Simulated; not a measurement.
Ideal-gas functions of BClH2S, SMILES `SBCl` at 500 K and 1 bar, from a frequency run at PBE0-D4/def2-TZVP.

Molar mass 80.35 g/mol, point group Cs (symmetry number 1), electronic degeneracy 1, moments of inertia 12.187, 160.318, 172.505 u Å². Harmonic wavenumbers (cm⁻¹, unscaled): 254, 439, 686, 782, 878, 904, 1098, 2679, 2713.

Use S(trans) = R[1.5 ln M + 2.5 ln T − 1.1517]; rotational temperatures θ = 24.2544 K / I; S(rot) = R[ln(√π/σ · √(T³/θAθBθC)) + 1.5]; for each mode x = 1.438777 ν̃/T, S = R[x/(eˣ − 1) − ln(1 − e⁻ˣ)] and H = RT x/(eˣ − 1); 1 cm⁻¹ = 0.0119627 kJ/mol; R = 8.31446 J/(mol·K).

Problem. By hand: the entropy, in J/(mol·K).

Solution. Translation 174.3. Rotation: θ = 1.9902, 0.1513, 0.1406 K, giving 107.9. Vibration, mode by mode: 11.10, 6.90, 3.89, 3.13, 2.52, 2.37, 1.53, 0.03, 0.03, in all 31.5. Electronic 0.0. Sum 313.7 J/(mol·K).

Problem. By hand: H − E and G − E in kJ/mol, counted from the electronic energy.

Solution. Zero-point energy ½ × 10433 × 0.0119627 = 62.4; thermal vibration 9.7; translation, rotation and pV give 4 RT = 16.6. H − E = 88.7 kJ/mol, and G − E = 88.7 − 500 × 313.7/1000 = -68.2 kJ/mol.

Vibration gives 10 % of the entropy. The sum counts one conformer and one mirror image; others add a mixing term.

Wall times of runs on this molecule (5 atoms): PBE0-D4/def2-TZVP relaxation, 7 s; PBE0-D4/def2-TZVP vibrational analysis, 26 s. They ran on 2 threads (processor not recorded). The program was a development build.
